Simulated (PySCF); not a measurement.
## Computed NMR parameters against published values

Geometry:
```tsv
atom	x (Å)	y (Å)	z (Å)
C1	-1.718	0.156	-0.135
C2	-0.502	-0.223	-0.481
O3	0.587	0.521	-0.088
C4	1.808	0.096	-0.462
O5	2.048	-0.876	-1.109
H6	-1.889	1.045	0.457
H7	-2.568	-0.434	-0.448
H8	-0.262	-1.099	-1.070
H9	2.555	0.797	-0.068
```

What is known from experiment: δ 1H H8 7.33; H6 4.96; H7 4.66 ppm (measured; solution, not stated per compound (mostly CDCl3 or CCl4); Pretsch, Buehlmann, Badertscher, Structure Determination of Organic Compounds, 4th ed. (2009)). Coupling constants: 3J(H8,H7) (cis) 6.4 Hz, 3J(H8,H6) (trans) 13.9 Hz, 2J(H6,H7) -1.7 Hz.

All values are calculated (PySCF 2.14): geometry from PBE0-D3(BJ)/def2-TZVP, B97-2/pcSseg-2 with gauge-including orbitals, couplings computed with B3LYP/pcJ-2. Non-relativistic, one computed conformer, in vacuum.

**Question.** Set the calculated values beside the experiment.

**Answer.** 
Reference values: measured (solution, not stated per compound (mostly CDCl3 or CCl4); Pretsch, Buehlmann, Badertscher, Structure Determination of Organic Compounds, 4th ed. (2009)).
```tsv
atoms	quantity	reference	computed	computed, scaled
H8	δ 1H	7.33	8.12	7.76
H6	δ 1H	4.96	5.19	5.01
H7	δ 1H	4.66	4.79	4.64
```

Computed shifts are σ(ref) − σ with the named reference compound (TMS for H and C) calculated as an isolated molecule at the same level. The measured values may be among those fitted. Scaled to experiment by linear calibration (H and C: mostly CDCl3 data, vs TMS): 1H (scatter 0.14 ppm rms, 0.16 ppm with the 4 outliers that the fit left out). Occasional misses reach two or three times the rms, and more in compound classes unlike the fitted ones.

Coupling constants in Hz:
| coupling | reference | computed | source |
| --- | --- | --- | --- |
| 3J(H8,H7) cis | 6.4 | 8.0 | measured; solution (compiled); Pretsch, Buehlmann, Badertscher, Structure Determination of Organic Compounds, 4th ed., Springer 2009 |
| 3J(H8,H6) trans | 13.9 | 15.8 | measured; solution (compiled); Pretsch, Buehlmann, Badertscher, Structure Determination of Organic Compounds, 4th ed., Springer 2009 |
| 2J(H6,H7) | -1.7 | -0.6 | measured; solution (compiled); Pretsch, Buehlmann, Badertscher, Structure Determination of Organic Compounds, 4th ed., Springer 2009 |

**Question.** How far are the unscaled 1H shifts from the references?

**Answer.** Mean signed difference +0.38 ppm, mean absolute 0.38 ppm over 3 comparisons; the largest is +0.79 ppm at H8 (hydrogen on an alkene carbon bearing oxygen).

Wall times with 9 atoms in the input: B97-2/pcSseg-2 NMR shielding, 15 s; B3LYP/pcJ-2 indirect spin-spin coupling, 59 s. They ran on one thread of Arm Neoverse V1. This isn't a like-for-like benchmark. The hosts were shared, so the times are rough.
